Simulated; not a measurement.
A nudged elastic band was laid between two geometries of CH$_{7}$BO (10 atoms, charge 0, multiplicity 1).

Level of theory: RKS B3LYP-D4/def2-mTZVP.

| Property | Result |
| --- | --- |
| movable images | 5 |
| climbing image | yes |
| spring | 5.0 eV/Å² |
| optimiser | quadratic models (default) |
| start path | through a guess of the saddle point |
| force threshold | 0.05 eV/Å |
| iteration limit | 60 |
| end points | relaxed |

Initial state:

```xyz
10
Properties=species:S:1:pos:R:3
B -1.079 0.443 -0.697
O 0.535 0.048 -0.485
C 0.849 -0.606 0.768
H -1.614 -0.631 -0.712
H -1.053 1.027 -1.747
H -1.337 1.127 0.262
H 1.042 0.870 -0.562
H 0.291 -1.537 0.765
H 0.531 0.014 1.606
H 1.919 -0.806 0.805
```

Final state:

```xyz
10
Properties=species:S:1:pos:R:3
B -1.047 0.613 -0.608
O 0.408 -0.211 -0.560
C 0.808 -0.677 0.753
H -1.839 -0.227 -0.280
H -1.097 0.955 -1.759
H -0.898 1.510 0.185
H 1.085 0.384 -0.916
H 1.771 -1.177 0.673
H 0.042 -1.379 1.064
H 0.851 0.159 1.450
```

Problem. Which bonds break or form, and what moves?

Solution. No bond is made or broken. The dihedral B1–O2–C3–H10 goes from -179 to -56°. The two ends are copies of one structure, up to a mirror image or an exchange of like atoms.

Problem. What energy profile does the band end with?

Solution. The forces met the threshold. The highest image is number 3 of 0 to 6, 1.7 kcal/mol above the ends, which have the same energy within 2 meV. A vibrational analysis at the climbing image gives one clearly imaginary mode, 193i cm⁻¹: a first-order saddle point.

```csv
image,path coordinate (Å),energy (kcal/mol),dihedral B1–O2–C3–H10 (°)
0,0.00,0.0,-179
1,0.54,0.3,-162
2,1.07,1.2,-141
3,1.61,1.7,-119
4,2.16,1.2,-97
5,2.71,0.3,-75
6,3.26,0.0,-56
```

Problem. What is the geometry of the highest image?

Solution. 
```xyz
10
Properties=species:S:1:pos:R:3
B -1.072 0.585 -0.634
O 0.447 -0.121 -0.533
C 0.824 -0.682 0.755
H -1.805 -0.340 -0.415
H -1.076 0.996 -1.762
H -1.054 1.433 0.222
H 1.098 0.534 -0.818
H 1.022 -1.742 0.615
H -0.009 -0.536 1.436
H 1.709 -0.178 1.137
```

Problem. What are the harmonic wavenumbers there?

Solution. 193i, 171, 283, 484, 566, 905, 939, 1008, 1160, 1188, 1195, 1203, 1210, 1373, 1489, 1503, 1524, 2474, 2532, 2561, 3069, 3147, 3169, 3812 cm⁻¹.

Time of the run: 110 s on 1 thread of Arm Neoverse V1, on a shared host, peak memory 0.14 GiB.
